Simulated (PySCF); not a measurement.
**C3H2O3 (vinylene carbonate) at 5 levels**

Wanted: a comparison of 5 runs (HF/STO-3G, B3LYP/3-21G, PBE0/3-21G, SVWN5/6-31+G*, MP2/def2-TZVP) of C3H2O3 (vinylene carbonate). The job is set up through a Python script.

Program for the calculation: PySCF 2.14.0.

## Step 1: The system as given

C3H2O3 has 8 atoms, charge 0, and is taken as a singlet. SMILES: `O=c1occo1`. Geometry: relaxed at PBE0-D4/def2-TZVP.

Bond lengths: O1–C2 1.183 Å, C2–O3 1.360 Å, O3–C4 1.372 Å, C4–C5 1.324 Å, C2–O6 1.360 Å, C5–O6 1.372 Å, C4–H7 1.075 Å, C5–H8 1.075 Å. Some angles: O1–C2–O3 126.1°, O1–C2–O6 126.1°, O3–C2–O6 107.9°, C2–O3–C4 107.5°, O3–C4–C5 108.6°, C4–C5–O6 108.6°, C2–O6–C5 107.5°, O3–C4–H7 117.8°, C5–C4–H7 133.5°, C4–C5–H8 133.5°.

## Step 2: Energy and forces at HF/STO-3G (run 1)

Contents of input.py:

```python
import pyscf.grad
from pyscf import gto, scf

molecule = gto.Mole()
molecule.atom = '''
O     -0.926590    -0.356380     2.272850
C     -0.484680    -0.186450     1.188930
O     -0.945040    -0.749090     0.039280
C     -0.157100    -0.292550    -0.986290
C      0.757190     0.523330    -0.485620
O      0.573900     0.606370     0.871060
H     -0.377540    -0.637090    -1.980570
H      1.559880     1.091840    -0.919630
'''
molecule.verbose = 4
molecule.max_memory = 1860
molecule.spin = 0
molecule.basis = 'sto-3g'
molecule.build()

mf = scf.RHF(molecule)
mf.conv_tol = 1e-10
mf.kernel()
if not mf.converged:
    mf = mf.newton().run(mf.mo_coeff, mf.mo_occ)

energy = mf.e_tot
print('E = %.10f Eh' % energy)
grad = mf.Gradients().kernel()
dip = mf.dip_moment()
pop, q = mf.mulliken_pop()
```

Run with:

```sh
$ OMP_NUM_THREADS=1 python input.py
```

Log:

```text
PySCF version 2.14.0

[... 64 lines left out ...]
converged SCF energy = -334.877802788823
[... 12 lines left out ...]
Dipole moment(X, Y, Z, Debye):  1.32234,  0.50847, -3.24344
[... 2 lines left out ...]
pop of  0 O 2s            1.85759
pop of  0 O 2px           1.55237
pop of  0 O 2py           1.50952
pop of  0 O 2pz           1.35183
pop of  1 C 1s            1.99395
pop of  1 C 2s            1.00268
pop of  1 C 2px           0.84428
pop of  1 C 2py           0.87582
pop of  1 C 2pz           0.82095
pop of  2 O 1s            1.99742
pop of  2 O 2s            1.80473
pop of  2 O 2px           1.62950
pop of  2 O 2py           1.69186
pop of  2 O 2pz           1.11337
pop of  3 C 1s            1.99306
pop of  3 C 2s            1.11136
pop of  3 C 2px           0.93684
pop of  3 C 2py           1.01226
pop of  3 C 2pz           0.91390
pop of  4 C 1s            1.99306
pop of  4 C 2s            1.11136
pop of  4 C 2px           1.03986
pop of  4 C 2py           1.04760
pop of  4 C 2pz           0.77554
pop of  5 O 1s            1.99742
pop of  5 O 2s            1.80473
pop of  5 O 2px           1.50031
pop of  5 O 2py           1.64746
pop of  5 O 2pz           1.28696
pop of  6 H 1s            0.89224
pop of  7 H 1s            0.89224
 ** Mulliken atomic charges  **
charge of    0O =     -0.26923
charge of    1C =      0.46231
charge of    2O =     -0.23688
charge of    3C =      0.03258
charge of    4C =      0.03258
charge of    5O =     -0.23688
charge of    6H =      0.10776
charge of    7H =      0.10776
```

It took 1.8 s on 1 thread of Intel Xeon at 2.70GHz, shared host; peak memory 0.12 GiB.

## Step 3: Energy and gradient at B3LYP/3-21G (run 2)

Contents of run.py:

```python
# O=c1occo1
import pyscf.grad
from pyscf import gto, dft

molecule = gto.Mole()
molecule.atom = '''
O       -0.926590      -0.356380       2.272850
C       -0.484680      -0.186450       1.188930
O       -0.945040      -0.749090       0.039280
C       -0.157100      -0.292550      -0.986290
C        0.757190       0.523330      -0.485620
O        0.573900       0.606370       0.871060
H       -0.377540      -0.637090      -1.980570
H        1.559880       1.091840      -0.919630
'''
molecule.basis = '3-21g'
molecule.charge = 0
molecule.max_memory = 1860
molecule.verbose = 3
molecule.build()

myscf = dft.RKS(molecule, xc='b3lyp')
myscf.conv_tol = 1e-10
myscf.grids.level = 5
myscf.kernel()
if not myscf.converged:
    myscf = myscf.newton().run(myscf.mo_coeff, myscf.mo_occ)

e_tot = myscf.e_tot
print(f'total energy: {e_tot:.8f} hartree')
grad = myscf.Gradients().kernel()
dip = myscf.dip_moment()
pop, q = myscf.mulliken_pop()
```

Run with:

```sh
$ OMP_NUM_THREADS=1 python run.py
```

Log:

```text
converged SCF energy = -339.266870667367
total energy: -339.26687067 hartree
--------------- RKS gradients ---------------
         x                y                z
0 O     0.0167829914     0.0064626592    -0.0411820748
1 C     0.0081497692     0.0031194258    -0.0199708083
2 O     0.0290638963     0.0249815668     0.0102291457
3 C    -0.0081266799     0.0002024396     0.0396083532
4 C    -0.0212344752    -0.0114987748     0.0324281342
5 O    -0.0252763198    -0.0235127819    -0.0195285353
6 H    -0.0016299746    -0.0016183265    -0.0018626155
7 H     0.0022711341     0.0018654490     0.0002767259
----------------------------------------------
Dipole moment(X, Y, Z, Debye):  1.70726,  0.65655, -4.18764
 ** Mulliken pop  **
pop of  0 O 1s            1.98624
pop of  0 O 2s            0.43763
pop of  0 O 3s            1.54940
pop of  0 O 2px           0.72988
pop of  0 O 2py           0.70970
pop of  0 O 2pz           0.69813
pop of  0 O 3px           0.81270
pop of  0 O 3py           0.80770
pop of  0 O 3pz           0.73627
pop of  1 C 1s            1.98366
pop of  1 C 2s            0.43935
pop of  1 C 3s            0.33973
pop of  1 C 2px           0.52034
pop of  1 C 2py           0.49852
pop of  1 C 2pz           0.63195
pop of  1 C 3px           0.29285
pop of  1 C 3py           0.37953
pop of  1 C 3pz           0.00474
pop of  2 O 1s            1.98576
pop of  2 O 2s            0.42448
pop of  2 O 3s            1.54382
pop of  2 O 2px           0.76642
pop of  2 O 2py           0.77737
pop of  2 O 2pz           0.60660
pop of  2 O 3px           0.87618
pop of  2 O 3py           0.89124
pop of  2 O 3pz           0.64576
pop of  3 C 1s            1.98491
pop of  3 C 2s            0.41424
pop of  3 C 3s            0.77723
pop of  3 C 2px           0.54797
pop of  3 C 2py           0.55771
pop of  3 C 2pz           0.56742
pop of  3 C 3px           0.34095
pop of  3 C 3py           0.45179
pop of  3 C 3pz           0.30933
pop of  4 C 1s            1.98491
pop of  4 C 2s            0.41424
pop of  4 C 3s            0.77723
pop of  4 C 2px           0.61078
pop of  4 C 2py           0.57926
pop of  4 C 2pz           0.48307
pop of  4 C 3px           0.46052
pop of  4 C 3py           0.49282
pop of  4 C 3pz           0.14872
pop of  5 O 1s            1.98576
pop of  5 O 2s            0.42448
pop of  5 O 3s            1.54382
pop of  5 O 2px           0.72053
pop of  5 O 2py           0.76160
pop of  5 O 2pz           0.66826
pop of  5 O 3px           0.80960
pop of  5 O 3py           0.86837
pop of  5 O 3pz           0.73520
pop of  6 H 1s            0.47289
pop of  6 H 2s            0.27877
pop of  7 H 1s            0.47290
pop of  7 H 2s            0.27877
 ** Mulliken atomic charges  **
charge of    0O =     -0.46766
charge of    1C =      0.90934
charge of    2O =     -0.51762
charge of    3C =      0.04844
charge of    4C =      0.04844
charge of    5O =     -0.51762
charge of    6H =      0.24834
charge of    7H =      0.24834
```

Run time: 20 s. Hardware: 1 thread of Intel Xeon at 2.70GHz, shared host; peak memory 0.59 GiB.

Run 3 isn't shown in full; the table further down has it.

## Step 4: Energy and forces at SVWN5/6-31+G(d) (spherical functions) (run 4)

Contents of input.xyz:

```xyz
8

O     -0.926590    -0.356380     2.272850
C     -0.484680    -0.186450     1.188930
O     -0.945040    -0.749090     0.039280
C     -0.157100    -0.292550    -0.986290
C      0.757190     0.523330    -0.485620
O      0.573900     0.606370     0.871060
H     -0.377540    -0.637090    -1.980570
H      1.559880     1.091840    -0.919630
```

Contents of job.py:

```python
import pyscf.grad
from pyscf import gto, dft

system = gto.M(
    atom='input.xyz',
    max_memory=1860,
    verbose=3,
    basis='6-31+g*',
)

myscf = dft.RKS(system, xc='svwn')
myscf.grids.level = 5
myscf.conv_tol = 1e-10
myscf.kernel()
if not myscf.converged:
    myscf = myscf.newton().run(myscf.mo_coeff, myscf.mo_occ)

e_final = myscf.e_tot
print('E = %.10f Eh' % e_final)
grad = myscf.Gradients().kernel()
dip = myscf.dip_moment()
pop, q = myscf.mulliken_pop()
```

Run with:

```sh
$ OMP_NUM_THREADS=1 python job.py
```

Log:

```text
converged SCF energy = -338.553608162736
[... 9 lines left out ...]
Dipole moment(X, Y, Z, Debye):  1.77405,  0.68229, -4.35143
[... 82 lines left out ...]
pop of  4 C 3pz           0.09321
pop of  4 C 4px           0.00591
pop of  4 C 4py           0.01485
pop of  4 C 4pz           0.00798
pop of  4 C 3dxy          0.00634
pop of  4 C 3dyz          0.01232
pop of  4 C 3dz^2         0.01996
pop of  4 C 3dxz          0.01445
pop of  4 C 3dx2-y2       0.00531
pop of  5 O 1s            1.99669
pop of  5 O 2s            0.90205
pop of  5 O 3s            0.97654
pop of  5 O 4s           -0.02935
pop of  5 O 2px           0.97379
pop of  5 O 2py           1.01691
pop of  5 O 2pz           0.92016
pop of  5 O 3px           0.50148
pop of  5 O 3py           0.55951
pop of  5 O 3pz           0.41699
pop of  5 O 4px           0.00417
pop of  5 O 4py           0.01025
pop of  5 O 4pz          -0.01452
pop of  5 O 3dxy          0.00588
pop of  5 O 3dyz          0.00692
pop of  5 O 3dz^2         0.00952
pop of  5 O 3dxz          0.00599
pop of  5 O 3dx2-y2       0.00555
pop of  6 H 1s            0.49979
pop of  6 H 2s            0.25475
pop of  7 H 1s            0.49979
pop of  7 H 2s            0.25475
 ** Mulliken atomic charges  **
charge of    0O =     -0.39915
charge of    1C =      0.57156
charge of    2O =     -0.26854
charge of    3C =     -0.06313
charge of    4C =     -0.06312
charge of    5O =     -0.26854
charge of    6H =      0.24546
charge of    7H =      0.24546
```

Run time: 44 s. Hardware: 1 thread of Intel Xeon at 2.70GHz, shared host; peak memory 0.66 GiB.

## Step 5: Energy and gradient at MP2/def2-TZVP (run 5)

input.xyz, as its differences from that of step 4:

```diff
@@ -1,3 +1,3 @@
 8
-
+C3H2O3
 O     -0.926590    -0.356380     2.272850
```

Contents of input.py:

```python
# O=c1occo1
import pyscf.grad
from pyscf import gto, scf, mp

mol = gto.M(
    atom='input.xyz',
    basis='def2-tzvp',
    verbose=4,
    spin=0,
    max_memory=1860,
)

mf = scf.RHF(mol)
mf.conv_tol = 1e-10
mf.kernel()
if not mf.converged:
    mf = mf.newton().run(mf.mo_coeff, mf.mo_occ)

pt = mp.MP2(mf, frozen=6).run()
energy = pt.e_tot
print('Final energy', energy)
grad = pt.Gradients().kernel()
dip = mf.dip_moment()
pop, q = mf.mulliken_pop()
```

Run with:

```sh
$ OMP_NUM_THREADS=1 python input.py
```

Log:

```text
PySCF version 2.14.0

[... 66 lines left out ...]
converged SCF energy = -339.479297001486
[... 8 lines left out ...]
Final energy -340.6165221687432
[... 8 lines left out ...]
Dipole moment(X, Y, Z, Debye):  1.89818,  0.72996, -4.65594
[... 168 lines left out ...]
pop of  5 O 4py           0.24035
pop of  5 O 4pz           0.12828
pop of  5 O 3dxy          0.00096
pop of  5 O 3dyz          0.00046
pop of  5 O 3dz^2         0.00168
pop of  5 O 3dxz          0.00037
pop of  5 O 3dx2-y2       0.00042
pop of  5 O 4dxy          0.00914
pop of  5 O 4dyz          0.00651
pop of  5 O 4dz^2         0.01628
pop of  5 O 4dxz          0.00572
pop of  5 O 4dx2-y2       0.00500
pop of  5 O 4f-3          0.00043
pop of  5 O 4f-2          0.00026
pop of  5 O 4f-1          0.00031
pop of  5 O 4f+0          0.00057
pop of  5 O 4f+1          0.00040
pop of  5 O 4f+2          0.00010
pop of  5 O 4f+3          0.00031
pop of  6 H 1s            0.26250
pop of  6 H 2s            0.47338
pop of  6 H 3s            0.06689
pop of  6 H 2px           0.00347
pop of  6 H 2py           0.00499
pop of  6 H 2pz           0.01527
pop of  7 H 1s            0.26250
pop of  7 H 2s            0.47338
pop of  7 H 3s            0.06689
pop of  7 H 2px           0.01159
pop of  7 H 2py           0.00778
pop of  7 H 2pz           0.00435
 ** Mulliken atomic charges  **
charge of    0O =     -0.40817
charge of    1C =      0.64426
charge of    2O =     -0.31679
charge of    3C =      0.02525
charge of    4C =      0.02526
charge of    5O =     -0.31679
charge of    6H =      0.17349
charge of    7H =      0.17349
```

Run time: 6 min. Hardware: 1 thread of Intel Xeon at 2.70GHz, shared host; peak memory 3.2 GiB.

## Step 6: All runs side by side

```csv
run,level,integration grid,frozen core orbitals,energy (Eh),dipole moment (D) of the reference,HOMO energy (eV),LUMO energy (eV),wall time
1,HF/STO-3G,–,–,-334.877803,3.54,-7.50,7.90,1.8 s
2,B3LYP/3-21G,5,–,-339.266871,4.57,-6.89,0.10,20 s
3,PBE0/3-21G,5,–,-338.904113,4.68,-7.23,0.26,17 s
4,SVWN5/6-31+G* (spherical functions),5,–,-338.553608,4.75,-6.48,-1.39,44 s
5,MP2/def2-TZVP,–,6,-340.616522,5.08,-10.21,3.71,6 min
```

## Step 7: Results

| quantity | value |
| --- | --- |
| run 5: total energy | -340.61652 Eh |
| run 5: dipole moment (Hartree–Fock density) | 5.08 D |
| run 5: HOMO energy (Hartree–Fock orbitals) | -10.21 eV |
| run 5: LUMO energy (Hartree–Fock orbitals) | 3.71 eV |
| run 5: HOMO–LUMO gap (Hartree–Fock orbitals) | 13.92 eV |
| run 5: correlation energy (6 core orbitals frozen) | -1137.2 mEh |
| run 5: largest force on an atom | 0.806 eV/Å |

In words: Over runs 1, 2, 3, 4 the dipole moment (its size) runs from 3.54 D (HF/STO-3G) to 4.75 D (SVWN5/6-31+G*). The two ends differ in method and basis. Over runs 1, 2, 3, 4 the HOMO–LUMO gap runs from 5.09 eV (SVWN5/6-31+G*) to 15.40 eV (HF/STO-3G). Totals of different functionals can't be ranked against each other. In run 1 the basis is minimal, so the values are rough. All runs together took 7.4 min, the longest 6 min.
